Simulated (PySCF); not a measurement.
Species: 1,1,1,2-tetrachloroethane, C2H2Cl4.
Z-matrix (Å and degrees, PBE0-D3(BJ)/def2-SVP geometry), rows numbered from 1:
```
Cl
C   1  1.7660
C   2  1.5238  1  113.03
Cl  3  1.7711  2  110.81  1   -61.11
Cl  3  1.7712  2  110.80  1    61.17
Cl  3  1.7845  2  106.46  1  -179.96
H   2  1.0981  1  108.82  3   120.26
H   2  1.0981  1  108.83  3  -120.28
```

Lines to be assigned: C 1s: 293.35 (area 1), 295.69 (area 1) eV; Cl 1s: 2829.23 (area 1), 2829.40 (area 3) eV; Cl 2p3/2: 206.63 (area 1), 206.82 (area 3) eV.

Computed, not measured: delta-SCF UKS SCAN, pcX-2 on the ionised atom, pcseg-1 elsewhere, spin-free X2C in PySCF 2.14.0. Isolated species at its PBE0-D3(BJ)/def2-SVP geometry, gas phase.

Question: Which carbon gives which C 1s line?

Answer: 293.35 eV: C2 (sp3 C–Cl carbon); 295.69 eV: C3 (CCl3 carbon). Lowest listed C 1s: C2, bonded to Cl, C and 2 H. Highest, 2.34 eV above it: C3, bonded to 3 Cl and C. Summing the Pauling electronegativity differences to the bonded atoms, each weighted by its formal bond order, gives -0.09 for the lowest site and +1.83 for the highest.

Question: Assign the Cl 1s lines to atoms.

Answer: 2829.23 eV: Cl1 (alkyl chlorine); 2829.40 eV: Cl4/Cl5/Cl6 (chlorine of a CCl3 group). The 2 Cl 1s values lie within 0.17 eV of each other; Gaussian lines of 0.5 eV full width would blend them into one maximum.

Question: Order the chlorine atoms by Cl 2p3/2 binding energy.

Answer: 206.63 eV: Cl1 (alkyl chlorine); 206.82 eV: Cl4/Cl5/Cl6 (chlorine of a CCl3 group). The 2 Cl 2p3/2 values lie within 0.19 eV of each other.

Bonded neighbours of each site: Cl1: C; C2: Cl, C and 2 H; C3: 3 Cl and C; Cl4/Cl5/Cl6: C.

Question: Which effective nuclear charge Zeff reproduces each element's mean 1s value in the hydrogen-like formula E = 13.606 eV × Zeff²?

Answer: C (Z = 6): mean 294.5 eV, Zeff = 4.65, Z − Zeff = 1.35; Cl (Z = 17): mean 2829.4 eV, Zeff = 14.42, Z − Zeff = 2.58. Means run over the listed sites, weighted by atom count.

One atom of each set of topologically equivalent atoms was ionised and stands for the set; in this conformer not all members are related by symmetry, and their own values weren't computed. 2p3/2 and 2p1/2 are the ΔSCF energy of one spin-free 2p hole plus the eigenvalues of a spin–orbit and ligand-field matrix of the shell. 2p1/2 minus 2p3/2 (ligand field included): Cl 1.65 eV.

Hardware: one thread of an Arm Neoverse V1, no GPU, shared host. Cost: 32 s of wall time.
